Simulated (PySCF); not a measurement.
An unknown is described by computed data only.

Formula: C3H9OS; charge +1.

* Rotational structure: rotational constants A, B, C: 3.951, 3.949, 3.691 GHz [PBE0-D3(BJ)/def2-SVP]
* XPS: S2p3/2 179.4, C1s 297.1 (×3), O1s 543.1, S1s 2487.8 eV [ΔSCF SCAN, pcX-2 on the ionised atom, pcseg-1 elsewhere, spin-free X2C, 2p3/2 from a spin–orbit splitting computed afterwards within the 2p shell]
* Polarisability: 56.4 au [wB97X-D/def2-SVPD]
* NMR, other nuclei: isotropic shieldings of nuclei other than C and H, by class: 200 (1 O), 225 (1 S) ppm [GIAO KT3/pcSseg-2]
* 13C NMR: chemical shifts (computed TMS as zero) by class: 42.3 (3 C) ppm [GIAO KT3/pcSseg-2]
* 1H NMR: chemical shifts (computed TMS as zero) by class: 3.34 (9 H) ppm [GIAO KT3/pcSseg-2]
* Triplet: lowest triplet excitation (Tamm–Dancoff): 7.42 eV [TDA wB97X-D/def2-SVPD]
* UV, first state: lowest singlet excitation: 7.93 eV (156 nm, f = 0.010 summed over 2 states within 0.01 eV) [TDDFT wB97X-D/def2-SVPD]
* Valence photoelectron: vertical ionisation energy: 16.43 eV [ΔSCF wB97X-D/def2-SVPD]

Gas-phase values; electronic properties from PySCF, density fitting. Levels stand in brackets. Geometry: PBE0-D3(BJ)/def2-SVP; no solvent, vibrations or thermal averaging. NMR values are class means; diastereotopic atoms form classes of their own.

**Question.** Propose a structure and show how it fits.

**Answer.** Numbering: `[CH3:1][S+:2]([CH3:3])([CH3:4])=[O:5]`. 3 carbons fall into 1 class: S-methyl carbon [C1/C3/C4] (42.3 ppm, 3 C). All hydrogens form one class (3.34 ppm): methyl hydrogen. The other shieldings belong to: 200 ppm, oxygen bonded to S [O5]; 225 ppm, sulfur bonded to 3 C and O [S2]. The core levels belong to: S2p3/2 179.4 eV, sulfur bonded to 3 C and O [S2]; C1s 297.1 eV, S-methyl carbon [C1/C3/C4]; O1s 543.1 eV, oxygen bonded to S [O5]; S1s 2487.8 eV, sulfur bonded to 3 C and O [S2]. The optimised geometry has point group C3v and is an oblate symmetric top (the spread among constants that symmetry makes equal is optimisation noise). Structure: `O=[S+](C)(C)C`. The assignments are read from this structure; whether some other isomer fits the data as well wasn't checked.

Timing: 4 timed runs behind this (inputs of 14 atoms) needed 22 to 58 s of wall time each, on one thread (processor not recorded). For example: PBE0-D3(BJ)/def2-SVP geometry optimisation, 31 s; TDDFT wB97X-D/def2-SVPD, 55 s; KT3/pcSseg-2 NMR shielding, 58 s. This isn't a like-for-like benchmark.
